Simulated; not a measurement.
Born–Oppenheimer molecular dynamics of CH6OSi (9 atoms, charge 0, multiplicity 1). It starts at the highest image of a converged band. Of that band: Beside the main top the profile has a ripple of under 15 meV (maxima at images 1, 5), which may be a very shallow well or noise. Neighbouring images differ by up to 2.2 eV, so the band resolves the path poorly. A vibrational analysis at the climbing image gives one clearly imaginary mode, 1267i cm⁻¹: a first-order saddle point.

These are results of RKS PBE-D4/def2-SVP, not measurements.

- ensemble: NVE (velocity Verlet)
- time step: 0.5 fs
- steps asked: 200
- starting velocities drawn for: 100 K
- seed: 7952

First frame:

```xyz
9
Properties=species:S:1:pos:R:3
Si 0.165 0.013 -0.406
O 0.679 0.280 1.444
C -0.042 -0.455 2.435
H -0.134 -1.533 2.172
H 0.489 -0.368 3.405
H -1.066 -0.035 2.535
H 1.358 -0.451 0.632
H -0.069 1.433 -0.892
H -1.249 -0.528 -0.245
```

Question: How far do the bonds stretch over the last three quarters of this one trajectory? (Pairs bonded in most of those frames.)

Answer: 
```
  bond  mean (Å)  spread (Å)  shortest  longest
Si1–H8     1.569       0.019      1.54     1.60
Si1–H9     1.557       0.010      1.54     1.57
 O2–C3     1.440       0.015      1.41     1.47
 O2–H7     0.989       0.030      0.94     1.04
 C3–H4     1.108       0.008      1.09     1.12
 C3–H5     1.112       0.019      1.08     1.15
 C3–H6     1.111       0.013      1.08     1.13
```

Mean temperature of the second half: 379 K. The conserved energy stayed within 0.095 meV per atom of its start (net change 0.077 meV per atom), so the integration is sound. The kinetic energy rose, since the run started high on the potential surface and went downhill. It ends in pieces (CH4O + H2Si), so much of that is their flight and rotation, not heat. A run of 0.1 ps of so small a system gives no equilibrium averages. The orbitals stay closed-shell, which can raise the energy where a bond breaks towards radicals; this wasn't checked here.

Time of the run: 6.3 min on 1 thread of Arm Neoverse V1, with other jobs on the host, peak memory 0.13 GiB.
